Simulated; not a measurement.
The input, for the program:

```yaml
crystal:
  periodic: [false, false, false]
  atoms:
    - {symbol: Al, position_ang: [0.000000, 0.000000, 0.000000]}
    - {symbol: O, position_ang: [0.000000, 0.000000, -1.645900]}
    - {symbol: O, position_ang: [0.000000, 0.000000, 1.645900]}
basis:
  gaussian: {orbitals: cc-pVDZ}
magnetization: {spin_polarized: false, initial_magnetization: 1}
correlation: {method: ccsd_t, electrons: outside_noble_gas}
```

```sh
$ dft run in.yaml --threads 1 --pin off --events-out ev --progress --plain --max-ram 2393MiB
```

(1) Roughly how long does this take on 1 thread of Arm Neoverse V1, shared host, and how much host memory?

```
436 factors; integrals over basis functions are off by at most 4.5e-4 eV
mean field evaluation 1: about -10649.9849 eV, gradient 4.0e1 eV
mean field evaluation 2: about -10650.0167 eV, gradient 4.1e1 eV
mean field evaluation 4: about -10653.9058 eV, gradient 2.1e0 eV
mean field evaluation 8: about -10653.9718 eV, gradient 2.6e-1 eV
mean field evaluation 16: about -10653.9725 eV, gradient 2.8e-3 eV
mean field evaluation 32: about -10655.3286 eV, gradient 2.3e-6 eV
mean field evaluation 64: about -10653.9725 eV, gradient 2.3e-6 eV
mean field evaluation 96: about -10653.0150 eV, gradient 2.8e-1 eV
mean field evaluation 128: about -10653.0381 eV, gradient 7.9e-1 eV
mean field evaluation 160: about -10655.0637 eV, gradient 4.4e0 eV
...
mean field -10655.32864390 eV, -391.5761052222 hartree, gradient 2.3e-6 eV, S^2 0.750000; 12 other end points of the search recorded, 0 dependent functions left out
...
determinant -10655.32864390 eV, -391.5761052222 hartree, with singles and doubles -10666.47666390 eV, -391.9857874009 hartree
determinant -10654.12086231 eV, -391.5317200674 hartree, with singles and doubles -10665.43141261 eV, -391.9473751243 hartree
determinant -10653.97250402 eV, -391.5262680009 hartree, with singles and doubles -10666.48760835 eV, -391.9861896019 hartree
determinant -10653.15538773 eV, -391.4962395311 hartree, with singles and doubles -10665.59149448 eV, -391.9532580247 hartree
determinant -10653.01545497 eV, -391.4910970968 hartree, with singles and doubles -10665.55499415 eV, -391.9519166623 hartree
determinant -10655.32864390 eV, -391.5761052222 hartree, with singles and doubles -10666.52059792 eV, -391.9874019463 hartree
determinant -10653.97250402 eV, -391.5262680009 hartree, with singles and doubles -10666.47781998 eV, -391.9858298859 hartree
7 core orbitals not correlated: weight in the atoms' cores, before any rotation towards them, 1.000 or more for the frozen orbitals, at most 0.000 for the correlated occupied ones
reference -10653.97250402 eV, -391.5262680009 hartree; 8, 7 occupied and 31, 32 virtual orbitals, 436 factors
second order -12.57523998 eV of doubles, -0.39775395 eV of singles
...
cycle   6  -12.49985579 eV  change    1.5e-2 eV  update   2.0e-3
cycle   7  -12.50688198 eV  change   -7.0e-3 eV  update   1.0e-3
cycle   8  -12.50589804 eV  change    9.8e-4 eV  update   4.9e-4
cycle   9  -12.50472170 eV  change    1.2e-3 eV  update   1.9e-4
cycle  10  -12.50535831 eV  change   -6.4e-4 eV  update   8.4e-5
cycle  11  -12.50529905 eV  change    5.9e-5 eV  update   4.1e-5
cycle  12  -12.50531043 eV  change   -1.1e-5 eV  update   2.2e-5
cycle  13  -12.50532302 eV  change   -1.3e-5 eV  update   1.1e-5
cycle  14  -12.50531848 eV  change    4.5e-6 eV  update   4.6e-6
cycle  15  -12.50531895 eV  change   -4.7e-7 eV  update   1.9e-6
perturbative correction -0.57083166 eV, -0.0209776765 hartree
WARN: these amplitudes may be one of several solutions (largest doubles amplitude 0.12, level shift 12.15 eV)
Total energy: -10667.04865463 eV, -392.0068076725 hartree
```

The determinant lies 1.36 eV above the lowest one of its kind in the log.

## Answers

(1) 11 s wall and 0.13 GiB.
